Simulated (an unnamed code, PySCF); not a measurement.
Species: C4H10B, charge 0, multiplicity 2. It need not be the lowest isomer of its formula. 
Coordinates optimised at B3LYP-D3(BJ)/def2-TZVP (unnamed code):
SMILES: [CH2]B(C)CC
```xyz
15

C     -1.6792    -1.2613    -0.1205
B     -0.5835    -0.1810    -0.1108
C     -0.8994     1.2790    -0.6005
C      0.8523    -0.5878     0.4045
C      1.9504     0.4769     0.4035
H     -1.5083    -2.2831     0.2090
H     -2.6948    -1.0735    -0.4574
H     -0.2322     1.5587    -1.4245
H     -0.6810     2.0049     0.1917
H     -1.9276     1.4363    -0.9296
H      1.1780    -1.4605    -0.1801
H      0.7312    -0.9973     1.4183
H      2.1321     0.8602    -0.6030
H      1.6773     1.3313     1.0267
H      2.8980     0.0866     0.7807
```
Charge 0, spin multiplicity 2.


Wanted: enthalpy of formation at 298 K (from the atomisation energy, B3LYP-D3(BJ)/def2-TZVP harmonic zero-point and thermal terms from PySCF, and the atoms' enthalpies of formation in the G2/97 table, which holds older values for B and Si; no spin-orbit terms, and no core term in the frozen-core levels), in eV. Correlated levels leave the core frozen unless marked. Open shells are spin-unrestricted. Spin-orbit coupling is left out. Non-relativistic. The coupled-cluster limit lacks core correlation, which all-electron functionals hold. CBS(X,Y): correlation extrapolated as X^-3; Hartree-Fock from the larger set.

```tsv
level	program	enthalpy of formation at 298 K (eV)
PBE-D4/def2-TZVPD	unnamed code + dftd4	-0.36
BLYP-D3(BJ)/def2-TZVPD	unnamed code + dftd3	0.93
BLYP-D4/def2-TZVPD	unnamed code + dftd4	0.93
BLYP/def2-TZVPD	unnamed code	1.52
```

Q: What does CCSD(T)/CBS(cc-pVTZ,cc-pVQZ) (unnamed code) give?

A: 0.84 eV, so BLYP/def2-TZVPD differs from it by 0.68 eV.
